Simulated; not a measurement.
`F/C=C/F` + `FCF` → `F/C=C/C(F)F` + H–F at 700 K and 1 bar (formal exchange of groups at a C–F bond).

Computed with an electronic-structure code on PBE0-D4/def2-TZVP structures; ΔE is electronic, products minus reactants. CCSD(T)/CBS is the MP2 limit (def2-TZVPP, def2-QZVPP) plus CCSD(T) − MP2 in def2-TZVPP, frozen cores. This one scheme is used for every species. Double bonds are as drawn, so ΔE can hold a change between cis and trans. One conformer a species, not always the lowest.

| species | CCSD(T)/CBS energy (Eh) | H − E (kJ/mol) | S (J/(mol·K)) |
| --- | --- | --- | --- |
| `F/C=C/F` | -276.83639 | 141.3 | 332.1 |
| `FCF` | -238.82660 | 120.2 | 293.9 |
| `F/C=C/C(F)F` | -415.29931 | 219.2 | 421.9 |
| H–F | -100.39570 | 45.2 | 198.5 |

H − E and S are ideal-gas, rigid-rotor, harmonic terms from PBE0-D4/def2-TZVP, for one conformer and one mirror image of each species. 1 Eh = 2625.50 kJ/mol, R = 8.31446 J/(mol·K).

Task: By hand: ΔE, ΔH, ΔS and ΔG.

Result: ΔE = (-415.29931) + (-100.39570) − (-276.83639) − (-238.82660) = -0.03202 Eh = -84.1 kJ/mol. Δ(H − E) = 219.2 + 45.2 − 141.3 − 120.2 = 2.9, so ΔH = -81.2 kJ/mol. ΔS = 421.9 + 198.5 − 332.1 − 293.9 = -5.6 J/(mol·K). ΔG = -81.2 − 700 × (-5.6)/1000 = -77.3 kJ/mol.

Task: By hand: the equilibrium constant, and the temperature at which ΔG would vanish if ΔH and ΔS stayed fixed.

Result: log₁₀ K = −ΔG/(RT ln 10) = 5.8. ΔG = 0 at ΔH/ΔS = 14500 K, far beyond where these terms or the molecules hold.

The number of gas molecules stays the same, so ΔS is small and ΔH decides. A doubt of 5 kJ/mol in ΔE shifts log₁₀ K by 0.4 here. Other conformers and mirror images would add mixing entropy, several J/(mol·K) or more a flexible species. These are equilibria of isolated gas molecules and say nothing of rates. Largest T1 diagnostic: 0.012 (customary marks: 0.02 for closed shells, 0.045 for open ones).

Wall-clock times of runs on species here (2 to 9 atoms): PBE0-D4/def2-TZVPP single point (4 runs), 0.15 to 1.6 s each on 2 to 4 threads; CCSD(T)/def2-TZVPP single point (4 runs), 0.25 s to 2 min each on 2 to 4 threads; MP2/def2-QZVPP single point (2 runs), 4.3 to 13 s each on 4 threads; PBE0-D4/def2-TZVP vibrational analysis (4 runs), 1.2 to 81 s each on 2 to 4 threads. They ran on Arm Neoverse V2 or Intel Xeon Platinum 8488C (where recorded). Some hosts were shared, so the times are rough. The program was a development build.
